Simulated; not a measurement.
in.yaml

```yaml
crystal:
  periodic: [false, false, false]
  atoms:
    - {symbol: Al, position_ang: [0.300000, 0.076926, -1.950247]}
    - {symbol: B, position_ang: [0.000000, 0.026926, -1.950247]}
    - {symbol: N, position_ang: [0.000000, 0.108910, -0.695431]}
    - {symbol: H, position_ang: [0.000000, 1.215105, 1.966973]}
basis:
  gaussian: {orbitals: cc-pVDZ, point_charges: [{charge: -0.50, position_ang: [2.997, -0.455, 0.658]}]}
magnetization: {spin_polarized: false, initial_magnetization: 4}
hamiltonian: {xc: hf}
output: {orbitals: {seedname: orbitals}}
```

```sh
$ dft run in.yaml --threads 1 --pin off --events-out ev --progress --plain --max-ram 2393MiB
```

(1) How does this run end?

Results:

(1) Converged. The input was made wrong on purpose (atoms on top of each other), so the run isn't a sound calculation of what was asked.
```
497 factors; integrals over basis functions are off by at most 6.2e-4 eV
mean field evaluation 1: about -7890.4566 eV, gradient 5.6e1 eV
mean field evaluation 2: about -7891.2601 eV, gradient 5.6e1 eV
mean field evaluation 4: about -7896.0271 eV, gradient 1.1e1 eV
mean field evaluation 8: about -7896.4456 eV, gradient 9.2e-1 eV
mean field evaluation 16: about -7896.4744 eV, gradient 1.9e-5 eV
mean field evaluation 32: about -7894.7396 eV, gradient 1.2e1 eV
mean field evaluation 64: about -7890.8321 eV, gradient 5.4e1 eV
a density is far from that of the atoms, so the factors are made again for it
588 factors; integrals over basis functions are off by at most 2.2e-4 eV
mean field evaluation 96: about -7896.4750 eV, gradient 1.9e-5 eV
mean field -7896.47499979 eV, -290.1901038194 hartree, gradient 1.9e-5 eV, S^2 6.000000; 0 other end points of the search recorded, 0 dependent functions left out
reference -7896.47499979 eV, -290.1901038194 hartree; 15, 11 occupied and 36, 40 virtual orbitals, 588 factors
Total energy: -7896.47499979 eV, -290.1901038194 hartree
```

Timing: the run behind this (4 atoms in its input) took 2.3 s (wall time) on one thread of AMD EPYC. The host was shared, so the time is rough. The program was a development build.
